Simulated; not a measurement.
A run for the program: R-CCSD(T)/aug-cc-pVDZ on C2H3N (SMILES CC#N) with ghost functions, monomers drawn apart or pushed together.

Input:
```yaml
crystal:
  periodic: [false, false, false]
  atoms:
    - {symbol: C, position_ang: [-0.28825981, 0.51555715, 5.65910025]}
    - {symbol: C, position_ang: [-0.17840172, 0.23516112, 4.23780322]}
    - {symbol: N, position_ang: [-0.09099327, 0.01288942, 3.11529406]}
    - {symbol: H, position_ang: [-0.48765443, 1.57562185, 5.81644269]}
    - {symbol: H, position_ang: [-1.10249568, -0.06549304, 6.09238678]}
    - {symbol: H, position_ang: [0.64132933, 0.25220410, 6.16391261]}
basis:
  gaussian:
    orbitals: aug-cc-pVDZ
    ghost_atoms:
      - {symbol: C, position_ang: [-0.58144646, 0.18713461, -0.74374357]}
      - {symbol: O, position_ang: [0.25250727, -0.73879965, -0.07729619]}
      - {symbol: H, position_ang: [-1.63438706, 0.08617769, -0.45137679]}
      - {symbol: H, position_ang: [-0.50569756, -0.01386227, -1.81302957]}
      - {symbol: H, position_ang: [-0.27434364, 1.22616870, -0.56933294]}
      - {symbol: H, position_ang: [0.19255585, -0.56495809, 0.87279264]}
magnetization: {spin_polarized: false}
correlation: {method: ccsd_t, electrons: outside_noble_gas}
scf: {lower_state_search: off}
```

Output:

```
WARN dft: RAYON_NUM_THREADS=1 ignored (pool sized by the plan → 1); use --threads N
Functional definition: HF
these checks for a lower state are left out or cut short: stability, starts, cluster_reference, orbital_swaps, neighbouring_geometries, increment
integrals: 0.61 GiB planned
1547 factors; integrals over basis functions are off by at most 1.3e-3 eV
mean field: 0.42 GiB planned
mean field evaluation 1: about -3587.7229 eV, gradient 3.1e1 eV
mean field evaluation 2: about -3587.7252 eV, gradient 3.1e1 eV
mean field evaluation 4: about -3590.3061 eV, gradient 4.6e0 eV
mean field evaluation 8: about -3590.3807 eV, gradient 2.5e-4 eV
mean field -3590.38066526 eV, -131.9440558008 hartree, gradient 2.7e-6 eV, S^2 0.000000; 0 other end points of the search recorded, 0 dependent functions left out
3 core orbitals not correlated
reference -3590.38066526 eV, -131.9440558008 hartree; 8, 8 occupied and 167, 167 virtual orbitals, 1547 factors
second order -11.89198090 eV of doubles, -0.00000000 eV of singles
coupled cluster: 1.86 GiB planned
cycle   1  -11.99939302 eV  change   -1.1e-1 eV  update   8.6e-2
cycle   2  -12.37364822 eV  change   -3.7e-1 eV  update   2.6e-2
cycle   3  -12.46130048 eV  change   -8.8e-2 eV  update   1.2e-2
cycle   4  -12.46170171 eV  change   -4.0e-4 eV  update   3.3e-3
cycle   5  -12.46466894 eV  change   -3.0e-3 eV  update   1.2e-3
cycle   6  -12.46484145 eV  change   -1.7e-4 eV  update   2.9e-4
cycle   7  -12.46487253 eV  change   -3.1e-5 eV  update   8.3e-5
cycle   8  -12.46492791 eV  change   -5.5e-5 eV  update   2.5e-5
cycle   9  -12.46493799 eV  change   -1.0e-5 eV  update   8.0e-6
perturbative correction -0.50380304 eV, -0.0185144204 hartree
Total energy: -3603.34940629 eV, -132.4206482434 hartree
Checks for a lower state left out: stability, starts, cluster_reference, orbital_swaps, neighbouring_geometries, increment
```

Self-consistency was reached.

Cost: about 60 core-seconds (a rough figure).
